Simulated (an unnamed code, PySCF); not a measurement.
Reaction (SMILES): [SiH3][SiH3] + [H][H] (H2) -> 2 [SiH4] (SiH4)
Geometries: B3LYP-D3(BJ)/def2-TZVP minima from the unnamed code.

Quantity: energy of full hydrogenation (enthalpy at 298 K, with B3LYP-D3(BJ) rigid-rotor harmonic-oscillator terms from PySCF), in kcal/mol. Cores are frozen in the correlated levels unless marked. No spin-orbit coupling. No relativistic terms. CBS marks a two-point X^-3 extrapolation of the correlation energy; Hartree-Fock from the larger set. [CCSD(T)-MP2]/basis is that difference in the basis named.

From measured enthalpies of formation at 298 K: -2.7 kcal/mol ([SiH3][SiH3] 19.1, G2/97 table; [H][H] (H2) 0.0, ATcT 1.112; [SiH4] (SiH4) 8.2, G2/97 table). It holds spin-orbit effects, which the calculations lack, and core correlation, which the frozen-core levels lack. This is an older compilation, not checked against later work.

```csv
level,program,energy of full hydrogenation (kcal/mol),error against measurement
BP86-D4/def2-TZVPD,PySCF + dftd4,-0.4,2.3
r2SCAN-D3(BJ)/def2-TZVPD,unnamed code + dftd3,-1.4,1.3
r2SCANh-D4/def2-TZVPD,unnamed code + dftd4,-1.9,0.8
PW6B95-D3(BJ)/def2-TZVPD,PySCF + dftd3,-2.6,0.1
B2PLYP/def2-TZVPD,unnamed code,-4.7,-2.0
SCS-MP2/def2-SVPD,unnamed code,-7.5,-4.8
"RI-MP2/CBS(def2-TZVPPD,def2-QZVPPD)+[CCSD(T)-MP2]/def2-TZVPPD",unnamed code,-3.1,-0.4
```
